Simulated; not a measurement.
Born–Oppenheimer molecular dynamics of H₂OSi (4 atoms, charge 0, multiplicity 1). It starts from a relaxed structure.

Level of theory: UKS PBE0-D4/def2-SVP.

```json
{"ensemble": "NVE (velocity Verlet)", "time step": "0.5 fs", "steps asked": "166", "starting velocities drawn for": "500 K", "masses": "H 3.016 u", "seed": "286862"}
```

Frames 1 fs apart, positions in Å.

Velocities at 30.0 fs (Å/ps):

```
O 3.59 -1.24 3.43
Si -0.35 0.01 -0.20
H -9.11 -3.98 -7.88
H -6.68 10.42 -8.43
```

```xyz
4
Properties=species:S:1:pos:R:3 time_fs=30.0 energy_less_start_eV=0.048 T=318
O 0.079 -0.777 0.229
Si 0.233 0.871 -0.065
H 0.708 -1.147 0.806
H -1.014 1.003 -1.008
4
Properties=species:S:1:pos:R:3 time_fs=31.0 energy_less_start_eV=0.080 T=193
O 0.082 -0.778 0.232
Si 0.232 0.871 -0.065
H 0.701 -1.153 0.800
H -1.020 1.013 -1.016
4
Properties=species:S:1:pos:R:3 time_fs=32.0 energy_less_start_eV=0.088 T=162
O 0.084 -0.778 0.234
Si 0.232 0.871 -0.065
H 0.701 -1.161 0.800
H -1.025 1.023 -1.022
4
Properties=species:S:1:pos:R:3 time_fs=33.0 energy_less_start_eV=0.071 T=225
O 0.085 -0.777 0.235
Si 0.231 0.871 -0.066
H 0.706 -1.172 0.804
H -1.028 1.032 -1.028
4
Properties=species:S:1:pos:R:3 time_fs=34.0 energy_less_start_eV=0.053 T=297
O 0.085 -0.776 0.235
Si 0.230 0.870 -0.066
H 0.716 -1.185 0.813
H -1.030 1.039 -1.032
4
Properties=species:S:1:pos:R:3 time_fs=35.0 energy_less_start_eV=0.052 T=299
O 0.084 -0.774 0.234
Si 0.230 0.870 -0.066
H 0.727 -1.199 0.823
H -1.029 1.046 -1.035
4
Properties=species:S:1:pos:R:3 time_fs=36.0 energy_less_start_eV=0.072 T=223
O 0.083 -0.772 0.234
Si 0.229 0.870 -0.067
H 0.739 -1.212 0.832
H -1.027 1.052 -1.036
4
Properties=species:S:1:pos:R:3 time_fs=37.0 energy_less_start_eV=0.098 T=122
O 0.082 -0.771 0.233
Si 0.228 0.870 -0.068
H 0.747 -1.222 0.839
H -1.023 1.057 -1.035
4
Properties=species:S:1:pos:R:3 time_fs=38.0 energy_less_start_eV=0.115 T=58
O 0.082 -0.770 0.233
Si 0.227 0.869 -0.068
H 0.752 -1.228 0.842
H -1.018 1.060 -1.034
4
Properties=species:S:1:pos:R:3 time_fs=39.0 energy_less_start_eV=0.113 T=67
O 0.083 -0.770 0.234
Si 0.226 0.869 -0.069
H 0.753 -1.230 0.841
H -1.011 1.063 -1.030
4
Properties=species:S:1:pos:R:3 time_fs=40.0 energy_less_start_eV=0.092 T=147
O 0.084 -0.770 0.236
Si 0.224 0.869 -0.070
H 0.749 -1.228 0.836
H -1.003 1.064 -1.026
4
Properties=species:S:1:pos:R:3 time_fs=41.0 energy_less_start_eV=0.064 T=255
O 0.085 -0.771 0.237
Si 0.223 0.869 -0.070
H 0.741 -1.222 0.826
H -0.995 1.064 -1.021
```

Of the whole run (83 fs, mean temperature of the second half 256 K): The conserved energy stayed within 0.23 meV per atom of its start (net change 0.084 meV per atom), so the integration is sound. The temperature averaged 0.51 of the 500 K drawn at the start: a run that starts near a minimum puts about half its kinetic energy into the potential. A run of 0.083 ps of so small a system gives no equilibrium averages.

Run time: 85 s on 1 CPU thread of a shared host.
